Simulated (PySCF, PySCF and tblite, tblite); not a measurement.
# HCF2CH2OH (C2H4F2O): conformers and averaged spectra, part 2 of 3

PySCF and tblite. Atoms count from 0. The steps go on from the part before.

## Step 12: Shieldings, conformer 3: mPW1PW91/pcSseg-2

Job settings and geometry (Å):

```
{"job": {"xc": "mPW1PW91", "basis": "pcSseg-2", "kind": "nmr", "pop": false}, "charge": 0, "multiplicity": 1}
O      1.313354     0.417197     0.768156
C      0.494941    -0.093103    -0.238578
C     -0.810134     0.663049    -0.204135
F     -0.628680     1.939114    -0.598984
F     -1.677750     0.078855    -1.061924
H      2.192338     0.040006     0.674816
H      0.915675     0.034441    -1.254834
H      0.256809    -1.166560    -0.102650
H     -1.254532     0.671650     0.807555
```

What it wrote:

```text
coarse grid: 7912 points
cycle   1  E = -353.4652316468  dE =  6.555e-01  |g| = 8.842e-01  |ddm| = 1.893e+00
cycle   2  E = -353.3226516776  dE =  1.426e-01  |g| = 1.301e+00  |ddm| = 1.109e+00
cycle   3  E = -353.5899684015  dE = -2.673e-01  |g| = 6.375e-02  |ddm| = 7.300e-01
cycle   4  E = -353.5905291629  dE = -5.608e-04  |g| = 3.176e-02  |ddm| = 4.452e-02
cycle   5  E = -353.5906947391  dE = -1.656e-04  |g| = 9.297e-03  |ddm| = 1.926e-02
cycle   6  E = -353.5907060562  dE = -1.132e-05  |g| = 2.636e-03  |ddm| = 4.762e-03
cycle   7  E = -353.5907072698  dE = -1.214e-06  |g| = 4.031e-04  |ddm| = 1.686e-03
final grid: 78320 points
cycle   8  E = -353.5860183473  dE = -8.205e-05  |g| = 5.396e-03  |ddm| = 2.644e-02
cycle   9  E = -353.5860146447  dE =  3.703e-06  |g| = 7.236e-03  |ddm| = 5.926e-03
cycle  10  E = -353.5860238248  dE = -9.180e-06  |g| = 5.874e-04  |ddm| = 3.303e-03
cycle  11  E = -353.5860238671  dE = -4.234e-08  |g| = 2.814e-04  |ddm| = 5.020e-04
cycle  12  E = -353.5860238817  dE = -1.461e-08  |g| = 3.733e-05  |ddm| = 1.870e-04
cycle  13  E = -353.5860238819  dE = -1.644e-10  |g| = 2.081e-05  |ddm| = 2.953e-05
converged SCF energy = -353.5860238819

GIAO shielding tensors (ppm)
atom      isotropic    diamagn.    paramagn.     s11        s22        s33       span
  0 O      315.567     382.444     -66.877    274.787    290.149    381.766    106.979
  1 C      115.007     241.612    -126.606     95.200    101.772    148.048     52.848
  2 C       61.514     236.987    -175.473     44.663     64.749     75.130     30.466
  3 F      314.123     465.864    -151.741    225.154    342.878    374.337    149.182
  4 F      321.526     467.100    -145.574    215.909    340.850    407.817    191.908
  5 H       30.975      30.300       0.675     21.369     26.962     44.595     23.225
  6 H       27.614      29.484      -1.870     24.426     27.159     31.256      6.830
  7 H       27.561      29.993      -2.433     23.350     27.875     31.456      8.107
  8 H       25.508      28.105      -2.597     23.500     24.722     28.302      4.802
```

Run time: 15 s. Hardware: 1 thread of Intel Xeon 6975P-C, shared host; peak memory 1 GiB.

In short: HOMO -8.63 eV, LUMO 0.21 eV; dipole 2.70 D.

## Step 13: Single-point energy, conformer 3: PBE0/def2-TZVP

The job, as its differences from that of step 12:

```diff
@@ -1,2 +1,2 @@
-{"job": {"xc": "mPW1PW91", "basis": "pcSseg-2", "kind": "nmr", "pop": false}, "charge": 0, "multiplicity": 1}
+{"job": {"xc": "PBE0", "basis": "def2-TZVP", "kind": "sp"}, "charge": 0, "multiplicity": 1}
 O      1.313354     0.417197     0.768156
```

What it wrote:

```text
coarse grid: 7912 points
cycle   1  E = -353.1871750080  dE =  6.568e-01  |g| = 8.533e-01  |ddm| = 2.140e+00
cycle   2  E = -353.0544985984  dE =  1.327e-01  |g| = 1.261e+00  |ddm| = 1.225e+00
cycle   3  E = -353.3051971357  dE = -2.507e-01  |g| = 5.894e-02  |ddm| = 7.877e-01
cycle   4  E = -353.3056827963  dE = -4.857e-04  |g| = 3.085e-02  |ddm| = 5.072e-02
cycle   5  E = -353.3058460861  dE = -1.633e-04  |g| = 8.489e-03  |ddm| = 2.044e-02
cycle   6  E = -353.3058557091  dE = -9.623e-06  |g| = 2.515e-03  |ddm| = 5.190e-03
final grid: 78320 points
cycle   7  E = -353.3092273791  dE = -6.574e-05  |g| = 7.691e-03  |ddm| = 3.243e-02
cycle   8  E = -353.3092171581  dE =  1.022e-05  |g| = 1.099e-02  |ddm| = 1.015e-02
cycle   9  E = -353.3092371946  dE = -2.004e-05  |g| = 6.780e-04  |ddm| = 6.246e-03
cycle  10  E = -353.3092372636  dE = -6.898e-08  |g| = 2.674e-04  |ddm| = 6.862e-04
cycle  11  E = -353.3092372771  dE = -1.356e-08  |g| = 6.944e-05  |ddm| = 2.160e-04
cycle  12  E = -353.3092372777  dE = -5.900e-10  |g| = 2.605e-05  |ddm| = 4.497e-05
converged SCF energy = -353.3092372777
```

It took 3.9 s on 1 thread of Intel Xeon 6975P-C, shared host; peak memory 0.71 GiB.

Key values: HOMO -8.52 eV, LUMO 0.70 eV; dipole 2.67 D.

## Step 14: Shieldings, conformer 4: mPW1PW91/pcSseg-2

Job settings and geometry (Å):

```
{"job": {"xc": "mPW1PW91", "basis": "pcSseg-2", "kind": "nmr", "pop": false}, "charge": 0, "multiplicity": 1}
O      1.341128    -0.471635    -0.711580
C      0.410945    -0.502678     0.320869
C     -0.803729     0.341617     0.014304
F     -0.380699     1.598273    -0.297802
F     -1.473779    -0.132589    -1.052992
H      1.511401     0.455555    -0.916614
H      0.085895    -1.545099     0.461643
H      0.824323    -0.151968     1.289224
H     -1.501925     0.414519     0.867767
```

What it wrote:

```text
coarse grid: 7912 points
cycle   1  E = -353.4602358192  dE =  6.593e-01  |g| = 9.018e-01  |ddm| = 1.893e+00
cycle   2  E = -353.2854153661  dE =  1.748e-01  |g| = 1.378e+00  |ddm| = 1.144e+00
cycle   3  E = -353.5911393766  dE = -3.057e-01  |g| = 6.404e-02  |ddm| = 7.513e-01
cycle   4  E = -353.5917207214  dE = -5.813e-04  |g| = 3.179e-02  |ddm| = 4.667e-02
cycle   5  E = -353.5918902621  dE = -1.695e-04  |g| = 9.225e-03  |ddm| = 1.874e-02
cycle   6  E = -353.5919024472  dE = -1.219e-05  |g| = 2.376e-03  |ddm| = 5.253e-03
cycle   7  E = -353.5919034450  dE = -9.978e-07  |g| = 4.192e-04  |ddm| = 1.519e-03
final grid: 78320 points
cycle   8  E = -353.5870198888  dE = -8.322e-05  |g| = 5.399e-03  |ddm| = 3.063e-02
cycle   9  E = -353.5870162345  dE =  3.654e-06  |g| = 7.226e-03  |ddm| = 6.080e-03
cycle  10  E = -353.5870254108  dE = -9.176e-06  |g| = 6.546e-04  |ddm| = 3.309e-03
cycle  11  E = -353.5870254657  dE = -5.494e-08  |g| = 3.074e-04  |ddm| = 5.663e-04
cycle  12  E = -353.5870254832  dE = -1.743e-08  |g| = 4.356e-05  |ddm| = 1.979e-04
cycle  13  E = -353.5870254834  dE = -2.187e-10  |g| = 2.380e-05  |ddm| = 3.243e-05
converged SCF energy = -353.5870254834

GIAO shielding tensors (ppm)
atom      isotropic    diamagn.    paramagn.     s11        s22        s33       span
  0 O      328.134     381.519     -53.385    285.359    321.935    377.108     91.748
  1 C      116.116     239.970    -123.854     97.587    105.979    144.783     47.196
  2 C       61.419     237.362    -175.943     38.914     64.109     81.234     42.320
  3 F      327.532     469.407    -141.875    203.915    335.316    443.366    239.452
  4 F      319.089     467.131    -148.042    200.471    332.825    423.972    223.502
  5 H       30.234      31.044      -0.810     20.074     28.545     42.082     22.008
  6 H       27.664      28.559      -0.896     24.601     26.463     31.927      7.326
  7 H       27.580      29.197      -1.617     23.527     26.471     32.742      9.215
  8 H       25.590      28.326      -2.737     22.836     25.015     28.918      6.081
```

It took 14 s on 1 thread of Intel Xeon 6975P-C, shared host; peak memory 0.94 GiB.

This run: HOMO -8.50 eV, LUMO 0.53 eV; dipole 2.27 D.

## Step 15: Single-point energy, conformer 4: PBE0/def2-TZVP

The job, as its differences from that of step 14:

```diff
@@ -1,2 +1,2 @@
-{"job": {"xc": "mPW1PW91", "basis": "pcSseg-2", "kind": "nmr", "pop": false}, "charge": 0, "multiplicity": 1}
+{"job": {"xc": "PBE0", "basis": "def2-TZVP", "kind": "sp"}, "charge": 0, "multiplicity": 1}
 O      1.341128    -0.471635    -0.711580
```

What it wrote:

```text
coarse grid: 7912 points
cycle   1  E = -353.1828962593  dE =  6.602e-01  |g| = 8.708e-01  |ddm| = 2.144e+00
cycle   2  E = -353.0187239913  dE =  1.642e-01  |g| = 1.339e+00  |ddm| = 1.291e+00
cycle   3  E = -353.3068531335  dE = -2.881e-01  |g| = 5.828e-02  |ddm| = 8.301e-01
cycle   4  E = -353.3073351459  dE = -4.820e-04  |g| = 3.077e-02  |ddm| = 5.253e-02
cycle   5  E = -353.3075021961  dE = -1.671e-04  |g| = 8.215e-03  |ddm| = 1.938e-02
cycle   6  E = -353.3075121436  dE = -9.947e-06  |g| = 2.232e-03  |ddm| = 5.549e-03
final grid: 78320 points
cycle   7  E = -353.3106086167  dE = -6.623e-05  |g| = 7.636e-03  |ddm| = 3.197e-02
cycle   8  E = -353.3105983339  dE =  1.028e-05  |g| = 1.089e-02  |ddm| = 9.519e-03
cycle   9  E = -353.3106183965  dE = -2.006e-05  |g| = 7.295e-04  |ddm| = 5.941e-03
cycle  10  E = -353.3106184788  dE = -8.233e-08  |g| = 2.587e-04  |ddm| = 7.493e-04
cycle  11  E = -353.3106184919  dE = -1.310e-08  |g| = 3.654e-05  |ddm| = 2.205e-04
cycle  12  E = -353.3106184921  dE = -1.410e-10  |g| = 2.242e-05  |ddm| = 3.251e-05
converged SCF energy = -353.3106184921
```

Run time: 3.9 s. Hardware: 1 thread of Intel Xeon 6975P-C, shared host; peak memory 0.71 GiB.

Key values: HOMO -8.39 eV, LUMO 1.14 eV; dipole 2.17 D.

## Step 16: Couplings, conformer 1: B3LYP/pcJ-1

Job settings and geometry (Å):

```
{"job": {"xc": "B3LYP", "basis": "pcJ-1", "kind": "j"}, "charge": 0, "multiplicity": 1}
O      1.508842     0.072308    -0.555684
C      0.463627     0.451064     0.283092
C     -0.844012    -0.155222    -0.167027
F     -0.723769    -1.509608    -0.135984
F     -1.834832     0.197649     0.675556
H      1.572156    -0.889364    -0.522123
H      0.614694     0.157040     1.341207
H      0.377119     1.547541     0.251983
H     -1.120262     0.134586    -1.196198
```

What it wrote:

```text
coarse grid: 7912 points
cycle   1  E = -353.3470276451  dE =  6.154e-01  |g| = 9.089e-01  |ddm| = 2.259e+00
cycle   2  E = -353.1649276992  dE =  1.821e-01  |g| = 1.415e+00  |ddm| = 1.268e+00
cycle   3  E = -353.4765887780  dE = -3.117e-01  |g| = 6.574e-02  |ddm| = 8.234e-01
cycle   4  E = -353.4772061993  dE = -6.174e-04  |g| = 3.555e-02  |ddm| = 6.049e-02
cycle   5  E = -353.4774467808  dE = -2.406e-04  |g| = 8.441e-03  |ddm| = 2.443e-02
cycle   6  E = -353.4774561063  dE = -9.326e-06  |g| = 2.966e-03  |ddm| = 4.973e-03
final grid: 78320 points
cycle   7  E = -353.5294478021  dE = -1.508e-04  |g| = 6.079e-03  |ddm| = 1.339e-02
cycle   8  E = -353.5294415201  dE =  6.282e-06  |g| = 8.582e-03  |ddm| = 6.955e-03
cycle   9  E = -353.5294525320  dE = -1.101e-05  |g| = 6.330e-04  |ddm| = 4.479e-03
cycle  10  E = -353.5294525806  dE = -4.861e-08  |g| = 2.307e-04  |ddm| = 4.571e-04
cycle  11  E = -353.5294525915  dE = -1.090e-08  |g| = 4.661e-05  |ddm| = 1.718e-04
cycle  12  E = -353.5294525918  dE = -2.716e-10  |g| = 1.871e-05  |ddm| = 3.295e-05
converged SCF energy = -353.5294525918

Indirect spin-spin couplings (Hz)
  i      j    bonds     total        FC       PSO       DSO        SD
  0 O    1 C    1     19.234    21.538    -0.563    -0.109    -1.632
  0 O    2 C    2     -0.859    -1.416     0.534    -0.018     0.042
  0 O    3 F    3      3.274     1.560     1.506     0.032     0.175
  0 O    4 F    3      6.427     5.223     2.872     0.224    -1.891
  0 O    5 H    1    -72.436   -60.220   -11.666    -0.360    -0.190
  0 O    6 H    2     -2.501    -2.167    -0.702     0.192     0.176
  0 O    7 H    2    -14.388   -13.808    -0.827     0.116     0.132
  0 O    8 H    3     -0.335    -0.361    -0.005     0.014     0.017
  1 C    2 C    1     51.370    50.980    -1.233     0.341     1.282
  1 C    3 F    2     24.773    24.073    -0.735     0.028     1.408
  1 C    4 F    2     30.008    34.781    -4.890     0.028     0.090
  1 C    5 H    2     -3.281    -3.389     0.555    -0.460     0.014
  1 C    6 H    1    145.611   144.432    -0.040     1.117     0.101
  1 C    7 H    1    150.277   149.117    -0.021     1.065     0.116
  1 C    8 H    2      4.702     4.765    -0.053    -0.045     0.035
  2 C    3 F    1   -293.785  -298.565   -10.756     1.041    14.495
  2 C    4 F    1   -309.463  -309.874   -13.941     1.007    13.344
  2 C    5 H    3      0.680     0.846    -0.269     0.142    -0.039
  2 C    6 H    2     -6.859    -6.956    -0.118     0.145     0.069
  2 C    7 H    2      1.189     1.130    -0.188     0.149     0.098
  2 C    8 H    1    189.718   189.081    -1.134     1.494     0.277
  3 F    4 F    2    271.548    46.731   138.599    -0.702    86.920
  3 F    5 H    4     -0.718    -0.887    -1.187     1.777    -0.420
  3 F    6 H    3     16.635    16.000     1.026    -0.079    -0.312
  3 F    7 H    3     34.040    35.265     1.161    -2.198    -0.188
  3 F    8 H    2     67.838    70.765     1.450    -0.895    -3.482
  4 F    5 H    4     -2.960    -1.178     0.122    -1.585    -0.320
  4 F    6 H    3      4.444     5.176    -0.317     0.124    -0.538
  4 F    7 H    3     -1.230    -1.822     1.163    -0.134    -0.437
  4 F    8 H    2     63.073    65.632     1.854    -1.095    -3.319
  5 H    6 H    3      1.829     1.893     0.582    -0.718     0.073
  5 H    7 H    3     17.864    17.901     4.412    -4.475     0.027
  5 H    8 H    4     -0.265    -0.091     0.591    -0.772     0.006
  6 H    7 H    2    -13.659   -14.098     1.842    -1.739     0.335
  6 H    8 H    3      9.061     9.159     2.752    -2.871     0.022
  7 H    8 H    3      2.612     2.483     0.182    -0.162     0.109
```

It took 15 s on 1 thread of Intel Xeon 6975P-C, shared host; peak memory 0.73 GiB.

Key values: HOMO -8.13 eV, LUMO 1.09 eV; dipole 0.39 D.

## Step 17: Couplings, conformer 2: B3LYP/pcJ-1

Job settings and geometry (Å):

```
{"job": {"xc": "B3LYP", "basis": "pcJ-1", "kind": "j"}, "charge": 0, "multiplicity": 1}
O      1.534268    -0.389495     0.322196
C      0.456123     0.472974     0.137435
C     -0.850902    -0.259257    -0.080954
F     -1.169316    -0.987590     1.006003
F     -1.833532     0.648242    -0.285776
H      1.763104    -0.788374    -0.523375
H      0.339786     1.070850     1.055045
H      0.593555     1.180158    -0.702862
H     -0.819524    -0.941514    -0.952891
```

What it wrote:

```text
coarse grid: 7912 points
cycle   1  E = -353.3386338856  dE =  6.240e-01  |g| = 9.183e-01  |ddm| = 2.258e+00
cycle   2  E = -353.1457386782  dE =  1.929e-01  |g| = 1.445e+00  |ddm| = 1.334e+00
cycle   3  E = -353.4721463516  dE = -3.264e-01  |g| = 6.916e-02  |ddm| = 8.628e-01
cycle   4  E = -353.4727862396  dE = -6.399e-04  |g| = 4.016e-02  |ddm| = 6.458e-02
cycle   5  E = -353.4730707867  dE = -2.845e-04  |g| = 9.488e-03  |ddm| = 2.667e-02
cycle   6  E = -353.4730814181  dE = -1.063e-05  |g| = 3.476e-03  |ddm| = 5.980e-03
cycle   7  E = -353.4730834438  dE = -2.026e-06  |g| = 3.749e-04  |ddm| = 2.267e-03
final grid: 78320 points
cycle   8  E = -353.5251590886  dE = -1.480e-04  |g| = 6.548e-03  |ddm| = 1.140e-02
cycle   9  E = -353.5251520506  dE =  7.038e-06  |g| = 9.238e-03  |ddm| = 7.933e-03
cycle  10  E = -353.5251656909  dE = -1.364e-05  |g| = 6.128e-04  |ddm| = 4.698e-03
cycle  11  E = -353.5251657166  dE = -2.573e-08  |g| = 4.128e-04  |ddm| = 6.321e-04
cycle  12  E = -353.5251657503  dE = -3.363e-08  |g| = 4.033e-05  |ddm| = 2.829e-04
cycle  13  E = -353.5251657505  dE = -1.909e-10  |g| = 2.131e-05  |ddm| = 3.633e-05
converged SCF energy = -353.5251657505

Indirect spin-spin couplings (Hz)
  i      j    bonds     total        FC       PSO       DSO        SD
  0 O    1 C    1     19.174    21.494    -0.599    -0.108    -1.613
  0 O    2 C    2     -0.711    -1.485     0.795    -0.018    -0.003
  0 O    3 F    3      2.048     0.615     1.103     0.018     0.313
  0 O    4 F    3      7.874     5.902     3.553     0.218    -1.799
  0 O    5 H    1    -71.159   -58.107   -12.437    -0.333    -0.281
  0 O    6 H    2    -15.434   -14.887    -0.785     0.101     0.136
  0 O    7 H    2     -2.093    -1.750    -0.715     0.207     0.164
  0 O    8 H    3     -0.963    -0.921    -0.130     0.029     0.058
  1 C    2 C    1     52.567    52.169    -1.216     0.341     1.273
  1 C    3 F    2     24.644    24.211    -1.183     0.010     1.607
  1 C    4 F    2     32.574    37.747    -5.109     0.043    -0.107
  1 C    5 H    2     -2.833    -2.899     0.599    -0.544     0.012
  1 C    6 H    1    150.848   149.730    -0.119     1.108     0.128
  1 C    7 H    1    143.322   142.084     0.069     1.076     0.093
  1 C    8 H    2      4.819     4.880    -0.067    -0.039     0.045
  2 C    3 F    1   -312.087  -308.814   -16.751     1.031    12.447
  2 C    4 F    1   -302.591  -306.321   -11.304     1.013    14.021
  2 C    5 H    3     -0.791    -0.724    -0.109     0.061    -0.018
  2 C    6 H    2     -8.287    -8.401    -0.114     0.156     0.073
  2 C    7 H    2      4.790     4.741    -0.200     0.165     0.085
  2 C    8 H    1    181.361   180.743    -1.084     1.507     0.195
  3 F    4 F    2    261.988    44.450   131.984    -0.742    86.296
  3 F    5 H    4      0.420     0.064     1.754    -1.192    -0.206
  3 F    6 H    3     17.544    17.268     0.593     0.096    -0.413
  3 F    7 H    3     33.845    35.238     0.950    -2.168    -0.175
  3 F    8 H    2     65.923    68.885     1.401    -0.946    -3.416
  4 F    5 H    4     -1.381    -1.303     1.188    -1.431     0.164
  4 F    6 H    3      2.530     3.160    -0.091    -0.051    -0.489
  4 F    7 H    3      0.214    -0.162     0.843     0.169    -0.636
  4 F    8 H    2     60.999    63.359     2.075    -1.003    -3.431
  5 H    6 H    3     17.530    17.584     4.391    -4.460     0.014
  5 H    7 H    3      4.154     4.137     0.415    -0.534     0.137
  6 H    7 H    2    -14.522   -14.960     1.804    -1.699     0.333
  6 H    8 H    3      9.381     9.474     2.750    -2.871     0.027
  7 H    8 H    3      1.641     1.551     0.370    -0.369     0.089
```

Wall time 15 s (1 thread of Intel Xeon 6975P-C, shared host); peak memory 0.73 GiB.

Key values: HOMO -8.14 eV, LUMO 0.55 eV; dipole 2.69 D.

## Step 18: Couplings, conformer 3: B3LYP/pcJ-1

Job settings and geometry (Å):

```
{"job": {"xc": "B3LYP", "basis": "pcJ-1", "kind": "j"}, "charge": 0, "multiplicity": 1}
O      1.313354     0.417197     0.768156
C      0.494941    -0.093103    -0.238578
C     -0.810134     0.663049    -0.204135
F     -0.628680     1.939114    -0.598984
F     -1.677750     0.078855    -1.061924
H      2.192338     0.040006     0.674816
H      0.915675     0.034441    -1.254834
H      0.256809    -1.166560    -0.102650
H     -1.254532     0.671650     0.807555
```

What it wrote:

```text
coarse grid: 7912 points
cycle   1  E = -353.3428189964  dE =  6.224e-01  |g| = 9.073e-01  |ddm| = 2.258e+00
cycle   2  E = -353.1740121969  dE =  1.688e-01  |g| = 1.390e+00  |ddm| = 1.342e+00
cycle   3  E = -353.4721617504  dE = -2.981e-01  |g| = 6.634e-02  |ddm| = 8.729e-01
cycle   4  E = -353.4727494688  dE = -5.877e-04  |g| = 3.693e-02  |ddm| = 5.748e-02
cycle   5  E = -353.4730021093  dE = -2.526e-04  |g| = 8.402e-03  |ddm| = 2.445e-02
cycle   6  E = -353.4730107338  dE = -8.624e-06  |g| = 3.132e-03  |ddm| = 5.153e-03
final grid: 78320 points
cycle   7  E = -353.5256715286  dE = -1.491e-04  |g| = 6.844e-03  |ddm| = 1.333e-02
cycle   8  E = -353.5256636195  dE =  7.909e-06  |g| = 9.914e-03  |ddm| = 7.857e-03
cycle   9  E = -353.5256773842  dE = -1.376e-05  |g| = 4.944e-04  |ddm| = 4.999e-03
cycle  10  E = -353.5256774109  dE = -2.675e-08  |g| = 2.284e-04  |ddm| = 3.482e-04
cycle  11  E = -353.5256774184  dE = -7.447e-09  |g| = 4.404e-05  |ddm| = 1.361e-04
cycle  12  E = -353.5256774187  dE = -2.608e-10  |g| = 6.273e-06  |ddm| = 2.592e-05
converged SCF energy = -353.5256774187

Indirect spin-spin couplings (Hz)
  i      j    bonds     total        FC       PSO       DSO        SD
  0 O    1 C    1     17.312    19.933    -0.883    -0.110    -1.629
  0 O    2 C    2    -15.930   -16.197     0.271    -0.037     0.033
  0 O    3 F    3      2.177     1.309     0.839     0.003     0.026
  0 O    4 F    3     -2.566    -4.698     2.298     0.209    -0.375
  0 O    5 H    1    -77.482   -64.688   -12.191    -0.322    -0.282
  0 O    6 H    2     -2.152    -1.819    -0.695     0.191     0.171
  0 O    7 H    2     -3.324    -3.001    -0.706     0.192     0.192
  0 O    8 H    3     -0.890    -0.828    -0.052    -0.068     0.059
  1 C    2 C    1     56.922    56.559    -1.268     0.343     1.288
  1 C    3 F    2     23.489    23.250    -1.350     0.005     1.584
  1 C    4 F    2     36.171    41.364    -5.225     0.041    -0.008
  1 C    5 H    2     -2.212    -2.335     0.632    -0.560     0.051
  1 C    6 H    1    144.294   143.092    -0.026     1.114     0.114
  1 C    7 H    1    145.467   144.267     0.017     1.079     0.103
  1 C    8 H    2      3.827     3.891    -0.074    -0.033     0.043
  2 C    3 F    1   -310.905  -308.498   -16.132     1.039    12.686
  2 C    4 F    1   -291.977  -296.760   -10.458     1.019    14.222
  2 C    5 H    3     15.115    15.051     0.643    -0.631     0.052
  2 C    6 H    2     -8.281    -8.382    -0.144     0.157     0.088
  2 C    7 H    2     -0.143    -0.200    -0.217     0.177     0.097
  2 C    8 H    1    188.603   187.939    -1.119     1.512     0.272
  3 F    4 F    2    261.415    45.312   130.359    -0.727    86.471
  3 F    5 H    4     -0.429    -0.499     2.147    -1.942    -0.134
  3 F    6 H    3     18.528    18.298     0.491     0.144    -0.406
  3 F    7 H    3     33.336    34.762     0.927    -2.172    -0.181
  3 F    8 H    2     65.940    68.912     1.397    -0.958    -3.411
  4 F    5 H    4      4.628     5.117     1.407    -1.960     0.065
  4 F    6 H    3      1.729     2.430    -0.138    -0.094    -0.469
  4 F    7 H    3      2.249     1.858     0.862     0.232    -0.702
  4 F    8 H    2     61.268    63.703     1.984    -1.046    -3.372
  5 H    6 H    3      2.989     3.012     0.499    -0.648     0.125
  5 H    7 H    3      0.302     0.474     1.175    -1.370     0.023
  5 H    8 H    4     -0.694    -0.597     2.556    -2.639    -0.014
  6 H    7 H    2     -9.495    -9.960     1.839    -1.716     0.342
  6 H    8 H    3      8.485     8.580     2.754    -2.877     0.028
  7 H    8 H    3      1.666     1.584     0.367    -0.372     0.087
```

It took 16 s on 1 thread of Intel Xeon 6975P-C, shared host; peak memory 0.74 GiB.

Key values: HOMO -8.14 eV, LUMO 0.66 eV; dipole 2.70 D.

[end of part 2 of 3]
